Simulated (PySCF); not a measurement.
Consider butyramide, `CCCC(N)=O` (C4H9NO). Numbering: `[CH3:1][CH2:2][CH2:3][C:4]([NH2:5])=[O:6]`

Energies: M06-2X/def2-TZVP (PySCF, density fitting, integration grid level 3) on PBE0-D3(BJ)/def2-SVP structures. Thermal corrections: GFN2-xTB frequencies, unscaled, ideal gas at 298.15 K and 1 bar, quasi-RRHO entropy. These were taken at the GFN2-xTB minima.

Rank these bonds by dissociation enthalpy, weakest first.
A. C2–H
B. C2–C3
C. N5–H
D. C1–H
E. C3–C4
F. C1–C2

B (355 kJ/mol), E (366 kJ/mol), F (379 kJ/mol), A (406 kJ/mol), D (417 kJ/mol), C (480 kJ/mol).

Not ranked, since the method can't order them against a listed neighbour: C3–H (387 kJ/mol), C4–N5 (425 kJ/mol).

For N5–H, what are ΔE (electronic) and ΔG(298 K) of the homolysis?

ΔE = 507 and ΔG = 446 kJ/mol, beside ΔH = 480 kJ/mol. The radicals are `CCCC([NH])=O` and H•.

Caveats: the order of C1–C2 and C3–H, of C1–H and C4–N5 is undecided: the gaps lie inside the method's error (some 10 kJ/mol, one structure a species); radicals beside a multiple bond are drawn in one resonance form, and their spin spreads.

Cost: the PySCF run behind this (15 atoms in its input) took 14 min on one thread of Arm Neoverse V2, with a peak memory of 0.83 GiB. The host was shared with other jobs, which can slow a run.
